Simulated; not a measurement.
Rock-salt YN was calculated with LDA+SOC (PAW).

Numerical settings: plane-wave cutoff 520 eV, 12×12×12 k mesh, Fermi–Dirac smearing 0.01 eV, PAW data made under PBE.

Cell (measured lattice):

Space group Fm-3m (No. 225); a = 4.877 Å, b = 4.877 Å, c = 4.877 Å, α = 90.00°, β = 90.00°, γ = 90.00°

| atom | site | symmetry | x | y | z |
|---|---|---|---|---|---|
| Y | 4a | m-3m | 0.0000 | 0.0000 | 0.0000 |
| N | 4b | m-3m | 0.5000 | 0.5000 | 0.5000 |
(The calculation used a cell of 2 atoms; values per cell refer to that cell.)

### Question
What does this level give for the band gap, smallest direct gap on the k points sampled and direct gap at Γ?

### Answer

band gap: 0.07 eV (indirect)
smallest direct gap on the k points sampled: 0.42 eV
direct gap at Γ: 3.04 eV

Note: cell and atoms aren't relaxed at this level (pressure -6.0 GPa).

Static lattice: no zero-point or thermal effects.

Cost on a shared machine: very roughly 19 core-seconds.

The program is an electronic-structure code.
